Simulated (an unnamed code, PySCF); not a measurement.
A molecule has these computed properties:

| Quantity | Value |
|---|---|
| mean static polarisability (PBE/def2-TZVPD, PySCF; gas phase, geometry PBE-D3(BJ)/def2-TZVPD) | 51.1 bohr³ |
| dipole moment (CAM-B3LYP/def2-TZVPD, PySCF; gas phase, geometry PBE-D3(BJ)/def2-TZVPD) | 2.03 D |
| orbital gap (PBE/def2-TZVPD, PySCF; gas phase, geometry PBE-D3(BJ)/def2-TZVPD) | 3.77 eV |
| vertical electron affinity (to the doublet; negative means unbound) (CCSD(T)/CBS(aug-cc-pV(T+d)Z,aug-cc-pV(Q+d)Z), the unnamed code; geometry B3LYP-D3(BJ)/def2-TZVP (unnamed code). Frozen core, no spin-orbit coupling) | 0.43 eV |
| highest occupied level (PBE/def2-TZVPD, PySCF; gas phase, geometry PBE-D3(BJ)/def2-TZVPD) | -6.97 eV |
| dipole moment (PBE/def2-TZVPD, PySCF; gas phase, geometry PBE-D3(BJ)/def2-TZVPD) | 1.61 D |
| highest occupied level (CAM-B3LYP/def2-TZVPD, PySCF; gas phase, geometry PBE-D3(BJ)/def2-TZVPD) | -9.36 eV |
| atomisation energy De (CCSD(T)/CBS(cc-pV(Q+d)Z,cc-pV(5+d)Z), the unnamed code; geometry B3LYP-D3(BJ)/def2-TZVP (unnamed code). Frozen core, no spin-orbit coupling) | 147.1 kcal/mol |
| orbital gap (CAM-B3LYP/def2-TZVPD, PySCF; gas phase, geometry PBE-D3(BJ)/def2-TZVPD) | 8.00 eV |

Question: Which substance is it?
(A) H3Si (SMILES [SiH3], multiplicity 2)
(B) SSi (SMILES [Si]=S)
(C) H3Si+ (SMILES [SiH3+])
(D) CHOS+ (SMILES [OH+]=C=S)

Answer: B, SSi (SMILES [Si]=S). The others differ: CHOS+ (SMILES [OH+]=C=S) has highest occupied level -14.73 eV (PBE/def2-TZVPD, PySCF; gas phase, geometry B3LYP-D3(BJ)/def2-TZVP) and highest occupied level -17.30 eV (CAM-B3LYP/def2-TZVPD, PySCF; gas phase, geometry B3LYP-D3(BJ)/def2-TZVP); H3Si (SMILES [SiH3], multiplicity 2) has dipole moment 0.02 D (PBE/def2-TZVPD, PySCF; gas phase, geometry B3LYP-D3(BJ)/def2-TZVPD) and mean static polarisability 35.8 bohr³ (PBE/def2-TZVPD, PySCF; gas phase, geometry B3LYP-D3(BJ)/def2-TZVPD); H3Si+ (SMILES [SiH3+]) has mean static polarisability 20.7 bohr³ (PBE/def2-TZVPD, PySCF; gas phase, geometry B3LYP-D3(BJ)/def2-TZVPD) and highest occupied level -16.34 eV (PBE/def2-TZVPD, PySCF; gas phase, geometry B3LYP-D3(BJ)/def2-TZVPD).

The unnamed code is an electronic-structure program.
